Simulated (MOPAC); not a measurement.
**PM7 run of CH5Si (SMILES [CH2][SiH3])**

Aim: the vertical ionisation energy of CH5Si at PM7, from 2 runs. 

Program for the calculation: MOPAC 23.2.5.

10 further runs of the same task are left out: 10 set aside as unsound or not needed.

### 1 The structure to begin with

The species is CH5Si (7 atoms), meant as a doublet with charge 0. SMILES: `[CH2][SiH3]`. Geometry: optimised at PM7.

Bond lengths: C1–Si2 1.800 Å, C1–H3 1.079 Å, C1–H4 1.079 Å, Si2–H5 1.457 Å, Si2–H6 1.455 Å, Si2–H7 1.455 Å. Angles: C1–Si2–H5 108.0°, C1–Si2–H6 110.7°, C1–Si2–H7 110.8°, Si2–C1–H3 123.0°, Si2–C1–H4 123.1°, H5–Si2–H6 109.0°, H5–Si2–H7 109.0°, H6–Si2–H7 109.3°, H3–C1–H4 113.9°.

### 2 Vibrational wavenumbers at PM7

ch5si.mop

```
DOUBLET FORCE UHF THERMO PM7 THREADS=1 AUX(PRECISION=6)
CH5Si charge 0
[CH2][SiH3]
C -0.158627 1 -1.062855 1 0.021187 1
Si 0.142127 1 0.710593 1 -0.031345 1
H -1.119485 1 -1.488693 1 0.265482 1
H 0.597694 1 -1.796173 1 -0.211579 1
H -0.195032 1 1.185722 1 -1.366547 1
H -0.690283 1 1.401327 1 0.941743 1
H 1.540993 1 1.005575 1 0.238368 1
```

Started as:

```sh
$ mopac ch5si.mop
```

ch5si.out:

```text
MOPAC v23.2.5
PM7 CALCULATION RESULTS
[...]
           Empirical Formula: C H5 Si  =     7 atoms
      MOLECULAR POINT GROUP   :   Cs
[...]
 DIPOLE           X         Y         Z       TOTAL
 POINT-CHG.     0.516     0.006    -0.060     0.520
 HYBRID        -0.799    -0.003     0.026     0.800
 SUM           -0.283     0.003    -0.034     0.285
          GRADIENT NORM =   0.04413
[...]
         ENERGY IS NOT MEANINGFULL. ZERO POINT ENERGY PRINTED
[...]
 FREQUENCY           -95.27         C 1 -- H 3         +34.7% (-99.9%)      0.0%
[...]
 FREQUENCY           526.35         Si2 -- H 5         +43.4% ( 84.9%)     11.3%
[...]
 FREQUENCY          2313.03         Si2 -- H 7         +52.4% ( 73.1%)     99.1%
[...]
 FREQUENCY          2317.84         Si2 -- H 6         +51.4% ( 71.1%)     98.8%
[...]
 FREQUENCY          2687.50         C 1 -- H 3         +49.5% ( 72.5%)     97.9%
[...]
 FREQUENCY          2741.24         C 1 -- H 3         +49.8% ( 69.1%)     97.1%
[...]
   TEMP. (K)   PARTITION FUNCTION   H.O.F.    ENTHALPY  HEAT CAPACITY ENTROPY
                                   KCAL/MOL   CAL/MOLE    CAL/K/MOL  CAL/K/MOL
 298.00  VIB.     0.3545D+01                   991.5516     8.1461     5.8423
         ROT.     0.8465D+04                   888.2803     2.9808    20.9525
         INT.     0.3001D+05                  1879.8319    11.1269    26.7948
         TRA.     0.2932D+27                  1480.4672     4.9680    37.3446
         TOT.                       31.034    3360.2990    16.0949    64.1394
 200.00  VIB.     0.2133D+01                   379.0206     4.3445     3.4005
         ROT.     0.4654D+04                   596.1613     2.9808    19.7639
[...]
           FORCE CONSTANT IN CARTESIAN COORDINATES (Millidynes/A)
    ATOM   CHEMICAL       X               Y               Z
   NUMBER   SYMBOL  FORCE CONSTANT  FORCE CONSTANT  FORCE CONSTANT
      1       C        5.438883        5.725291        1.302049
      2      Si        4.692635        4.908421        4.594579
      3       H        1.674614        3.035067        0.147840
      4       H        1.675403        3.032919        0.149199
      5       H        0.536442        0.252797        2.764540
      6       H        0.617553        2.098682        0.850378
      7       H        0.617168        2.156297        0.793148
[...]
 * JOB ENDED NORMALLY *
[...]
```

Wall time 0.12 s (1 thread of Arm Neoverse N1, shared host).

### 3 The singlet cation: a single-point energy at PM7

run.mop

```
PM7 CHARGE=1 DISP 1SCF THREADS=1 AUX(PRECISION=6)
energy of CH5Si

C     -0.158627 1    -1.062855 1     0.021187 1
Si     0.142127 1     0.710593 1    -0.031345 1
H     -1.119485 1    -1.488693 1     0.265482 1
H      0.597694 1    -1.796173 1    -0.211579 1
H     -0.195032 1     1.185722 1    -1.366547 1
H     -0.690283 1     1.401327 1     0.941743 1
H      1.540993 1     1.005575 1     0.238368 1
```

Started as:

```sh
$ mopac run.mop
```

run.out, shortened:

```text
MOPAC v23.2.5
PM7 CALCULATION RESULTS
[...]
           Empirical Formula: C H5 Si  =     7 atoms
      MOLECULAR POINT GROUP   :   Cs
[...]
     SCF FIELD WAS ACHIEVED
[...]
                              SUM =        249.32387 KCAL/MOL = FINAL HEAT OF FORMATION
          TOTAL ENERGY            =       -280.62198 EV
          ELECTRONIC ENERGY       =       -719.79250 EV
          CORE-CORE REPULSION     =        439.17052 EV
          COSMO AREA              =         95.19 SQUARE ANGSTROMS
          COSMO VOLUME            =         81.49 CUBIC ANGSTROMS
          IONIZATION POTENTIAL    =         18.033822 EV
          HOMO LUMO ENERGIES (EV) =        -18.034 -8.932
          NO. OF FILLED LEVELS    =          6
          MOLECULAR WEIGHT        =         45.1360         POINT GROUP:  Cs
[...]
                             CARTESIAN COORDINATES
   1    C       -0.158627000    -1.062855000     0.021187000
   2   Si        0.142127000     0.710593000    -0.031345000
   3    H       -1.119485000    -1.488693000     0.265482000
   4    H        0.597694000    -1.796173000    -0.211579000
   5    H       -0.195032000     1.185722000    -1.366547000
   6    H       -0.690283000     1.401327000     0.941743000
   7    H        1.540993000     1.005575000     0.238368000
           Empirical Formula: C H5 Si  =     7 atoms
      MOLECULAR POINT GROUP   :   Cs
[...]
              NET ATOMIC CHARGES AND DIPOLE CONTRIBUTIONS
  ATOM NO.   TYPE          CHARGE      No. of ELECS.   s-Pop       p-Pop       d-Pop
    1          C           0.221738        3.7783     1.27397     2.50430
    2         Si           0.110945        3.8891     0.92193     2.85343     0.11370
    3          H           0.183223        0.8168     0.81678
    4          H           0.183338        0.8167     0.81666
    5          H           0.117982        0.8820     0.88202
    6          H           0.092403        0.9076     0.90760
    7          H           0.090370        0.9096     0.90963
 DIPOLE           X         Y         Z       TOTAL
 POINT-CHG.    -0.536    -2.713    -0.119     2.768
 HYBRID        -0.170    -1.000     0.032     1.015
 SUM           -0.706    -3.713    -0.087     3.781
[...]
 * JOB ENDED NORMALLY *
[...]
```

Wall time 0.04 s (1 thread of Arm Neoverse N1, shared host).

### 4 What came out

At PM7:

| quantity | value |
| --- | --- |
| run 2, PM7: heat of formation | 31.0 kcal/mol |
| run 2, PM7: lowest harmonic wavenumber | 95i cm⁻¹ (imaginary) |
| run 2, PM7: highest harmonic wavenumber | 2741 cm⁻¹ |
| singlet cation: total energy | -10.31267 Eh |
| singlet cation: HOMO energy | -18.03 eV |
| singlet cation: LUMO energy | -8.93 eV |
| singlet cation: HOMO–LUMO gap | 9.10 eV |
| singlet cation: dispersion energy | -0.29 kJ/mol |
| singlet cation: heat of formation | 249.3 kcal/mol |
| vertical ionisation energy (to the singlet cation) | 9.466 eV |

The vertical ionisation energy comes to 9.47 eV (218 kcal/mol). Only the singlet of the ionised species was computed; a triplet could lie lower. 1 mode is imaginary (lowest 95i cm⁻¹): a first-order saddle point.
